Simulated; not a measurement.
Input file:

```yaml
crystal:
  periodic: [false, false, false]
  atoms:
    - {symbol: B, position_ang: [-2.332621, 0.040114, 0.000000]}
    - {symbol: H, position_ang: [-2.929354, 1.073685, 0.000000]}
    - {symbol: H, position_ang: [-2.929354, -0.993457, 0.000000]}
    - {symbol: H, position_ang: [-0.729621, 0.040114, 0.000000]}
    - {symbol: Si, position_ang: [1.017379, 0.040114, 0.000000]}
    - {symbol: H, position_ang: [1.629560, -0.834170, 1.090012]}
    - {symbol: H, position_ang: [1.629560, -0.834170, -1.090012]}
basis:
  gaussian: {orbitals: STO-3G}
magnetization: {spin_polarized: true, initial_magnetization: 0}
hamiltonian: {xc: {name: r2SCAN}}
correlation: {method: ccsdtq, electrons: valence, diis_vectors: 2}
scf: {omitted_lower_state_checks: [cluster_reference]}
```

```sh
$ dft run in.yaml --threads 1 --pin off --events-out ev --progress --plain --max-ram 2393MiB
```

Output:

```
these checks for a lower state are left out or cut short: cluster_reference
303 factors; integrals over basis functions are off by at most 3.2e-8 eV
mean field evaluation 1: about -8527.6197 eV, gradient 9.4e0 eV
mean field evaluation 2: about -8527.5505 eV, gradient 9.4e0 eV
mean field evaluation 4: about -8528.0268 eV, gradient 3.6e0 eV
mean field evaluation 8: about -8528.2241 eV, gradient 1.3e-2 eV
mean field evaluation 16: about -8528.2273 eV, gradient 2.1e-1 eV
mean field evaluation 32: about -8528.0769 eV, gradient 1.7e0 eV
mean field evaluation 64: about -8528.2273 eV, gradient 1.8e-1 eV
mean field -8528.22895648 eV, -313.4066335093 hartree, gradient 2.4e-6 eV, S^2 0.116818; 6 other end points of the search recorded, 0 dependent functions left out
6 core orbitals not correlated: weight in the atoms' cores, before any rotation towards them, 0.999 or more for the frozen orbitals, at most 0.000 for the correlated occupied ones
reference -8507.32945024 eV, -312.6385908214 hartree; 6, 6 occupied and 7, 7 virtual orbitals, 303 factors
second order -2.41220113 eV of doubles, -0.17598744 eV of singles
cycle   1  -3.21222479 eV  change   -6.2e-1 eV  update   8.0e-2
cycle   2  -3.63286083 eV  change   -4.2e-1 eV  update   4.2e-2
cycle   3  -3.70158585 eV  change   -6.9e-2 eV  update   2.3e-2
...
cycle  47  -3.78265395 eV  change   -5.1e-7 eV  update   2.3e-6
cycle  48  -3.78265462 eV  change   -6.7e-7 eV  update   2.0e-6
cycle  49  -3.78265525 eV  change   -6.3e-7 eV  update   2.1e-6
cycle  50  -3.78265587 eV  change   -6.3e-7 eV  update   2.1e-6
cycle  51  -3.78265625 eV  change   -3.8e-7 eV  update   1.4e-6
cycle  52  -3.78265654 eV  change   -2.8e-7 eV  update   1.3e-6
cycle   1  -3.78265706 eV  update   1.1e-6
cycle   2  -3.78265717 eV  change   -1.2e-7 eV  update   1.1e-6
cycle   3  -3.78265893 eV  change   -1.8e-6 eV  update   6.8e-7
cycle   4  -3.78265903 eV  change   -9.3e-8 eV  update   5.7e-7
Total energy: -8511.11210927 eV, -312.7776009767 hartree
Checks for a lower state left out: cluster_reference
```

Ran on 1 thread of Arm Neoverse V1, shared host: 1.7 min wall, 0.52 GiB peak host memory.
